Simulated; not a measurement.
# Molecular dynamics of CH6BSi

Input:

```yaml
crystal:
  periodic: [false, false, false]
  atoms:
    - { symbol: B, position_ang: [-1.531731, 0.296285, -1.31713] }
    - { symbol: Si, position_ang: [0.195514, 0.592926, -0.429983] }
    - { symbol: C, position_ang: [0.532797, -0.820328, 0.799786] }
    - { symbol: H, position_ang: [-2.579567, 0.813719, -1.122454] }
    - { symbol: H, position_ang: [1.279863, 0.605249, -1.406229] }
    - { symbol: H, position_ang: [0.278086, 1.857481, 0.299089] }
    - { symbol: H, position_ang: [0.582049, -1.798226, 0.28702] }
    - { symbol: H, position_ang: [1.497316, -0.662496, 1.316674] }
    - { symbol: H, position_ang: [-0.254338, -0.884599, 1.573227] }
magnetization:
  spin_polarized: true
  initial_magnetization: 1
basis:
  gaussian: { orbitals: STO-3G }
hamiltonian:
  xc: blyp
md:
  timestep: 1.0
  n_steps: 600
  ensemble: nvt_nose_hoover
  temperature: 300.0
  initial_velocities: maxwell_boltzmann
  seed: 634762
```

Run as:

```bash
$ dft run input.yaml --threads 1 --pin off --max-ram 2048MiB --backend cpu --events-out ev --progress --plain --runs-dir out
```

It starts from a relaxed structure.

Output, in part (step lines, the closing report, with atoms numbered from 0):

```
md step     0: t =     0.00 fs  T =   300.0 K  F+E_penalty+E_count = -9570.45123692 eV  E_kin = 0.271446 eV  conserved = -9570.17979092 eV  (33 SCF iters)
md step     1: t =     1.00 fs  T =   266.9 K  F+E_penalty+E_count = -9570.41896248 eV  E_kin = 0.241456 eV  conserved = -9570.17750725 eV  (27 SCF iters)
md step     2: t =     2.00 fs  T =   196.1 K  F+E_penalty+E_count = -9570.35138245 eV  E_kin = 0.177431 eV  conserved = -9570.17395770 eV  (27 SCF iters)
md step     3: t =     3.00 fs  T =   143.4 K  F+E_penalty+E_count = -9570.30189774 eV  E_kin = 0.129787 eV  conserved = -9570.17213122 eV  (26 SCF iters)
md step     4: t =     4.00 fs  T =   139.0 K  F+E_penalty+E_count = -9570.29879263 eV  E_kin = 0.125734 eV  conserved = -9570.17310354 eV  (27 SCF iters)
md step     5: t =     5.00 fs  T =   167.4 K  F+E_penalty+E_count = -9570.32731754 eV  E_kin = 0.151428 eV  conserved = -9570.17597663 eV  (27 SCF iters)
md step     6: t =     6.00 fs  T =   183.8 K  F+E_penalty+E_count = -9570.34442061 eV  E_kin = 0.166338 eV  conserved = -9570.17823229 eV  (27 SCF iters)
md step     7: t =     7.00 fs  T =   156.4 K  F+E_penalty+E_count = -9570.31854190 eV  E_kin = 0.141530 eV  conserved = -9570.17723414 eV  (27 SCF iters)
[... lines left out ...]
md step   597: t =   597.00 fs  T =   221.8 K  F+E_penalty+E_count = -9570.17267841 eV  E_kin = 0.200644 eV  conserved = -9570.17139047 eV  (26 SCF iters)
md step   598: t =   598.00 fs  T =   241.3 K  F+E_penalty+E_count = -9570.19345662 eV  E_kin = 0.218358 eV  conserved = -9570.17308216 eV  (25 SCF iters)
md step   599: t =   599.00 fs  T =   245.0 K  F+E_penalty+E_count = -9570.19983889 eV  E_kin = 0.221659 eV  conserved = -9570.17472478 eV  (24 SCF iters)
md step   600: t =   600.00 fs  T =   213.5 K  F+E_penalty+E_count = -9570.17164947 eV  E_kin = 0.193179 eV  conserved = -9570.17366099 eV  (25 SCF iters)
Total energy: -9570.17188771 eV, -351.6973299779 hartree
Atom 0 at    -1.665192     0.303445    -1.150694 Å, force     1.830774     0.727499     1.301482 eV/Å
Atom 1 at     0.250808     0.608459    -0.472481 Å, force    -2.466586    -1.163217     1.674885 eV/Å
Atom 2 at     0.473649    -0.805694     0.838617 Å, force     0.270490     0.733777    -0.236550 eV/Å
Atom 3 at    -1.772323     0.145638    -2.279454 Å, force    -0.664733    -0.323826    -1.365443 eV/Å
Atom 4 at     1.205294     0.515220    -1.494425 Å, force     1.115844    -0.058208    -1.072251 eV/Å
Atom 5 at     0.437521     1.842374     0.267737 Å, force     0.022994     0.248729    -0.084323 eV/Å
Atom 6 at     0.269486    -1.812953     0.451728 Å, force    -0.138880    -0.185491    -0.242848 eV/Å
Atom 7 at     1.490838    -0.831644     1.271935 Å, force     0.044848     0.103655    -0.029683 eV/Å
Atom 8 at    -0.231980    -0.611460     1.666300 Å, force    -0.014751    -0.082917     0.054732 eV/Å
Dipole moment:    -0.021233     0.024255    -0.017035 e Å
```

The steps, from the saved trajectory:

```tsv
time (fs)	T (K)	potential energy less start (eV)	conserved less start (meV/atom)
0	300	0.000	0.00
20	218	0.081	0.54
40	231	0.075	0.21
60	165	0.156	0.68
80	213	0.133	0.40
100	128	0.246	1.10
120	187	0.218	0.60
140	144	0.295	1.27
160	270	0.206	0.64
180	179	0.314	1.29
200	267	0.245	0.45
220	211	0.317	1.09
240	284	0.258	0.59
260	307	0.254	1.23
280	427	0.151	0.51
300	251	0.329	1.35
320	303	0.288	0.90
340	226	0.371	1.20
360	319	0.290	0.46
380	236	0.377	1.11
400	466	0.172	0.65
420	384	0.257	1.14
440	394	0.241	0.27
460	195	0.431	1.38
480	269	0.359	1.09
500	200	0.416	1.40
520	334	0.278	0.83
540	337	0.262	1.37
560	417	0.160	1.06
580	245	0.285	0.76
600	214	0.280	0.68
```

The run went to its last step. The conserved energy stayed within 2 meV per atom of its start (net change 0.68 meV per atom), so the integration is sound. A run of 0.6 ps of so small a system gives no equilibrium averages. Limits of this set-up: minimal basis.

The same pairs are bonded in the first frame and the last. Pairs count as bonded within 1.25 times the sum of covalent radii (0.12 Å more for H–H).

Last frame:

```xyz
9
Properties=species:S:1:pos:R:3
B -1.665 0.303 -1.151
Si 0.251 0.609 -0.472
C 0.474 -0.806 0.839
H -1.772 0.146 -2.280
H 1.205 0.515 -1.494
H 0.438 1.842 0.268
H 0.270 -1.813 0.452
H 1.491 -0.832 1.272
H -0.232 -0.612 1.666
```

The run took 14 min on 1 thread of Arm Neoverse V2, with other jobs on the host, peak memory 0.095 GiB.
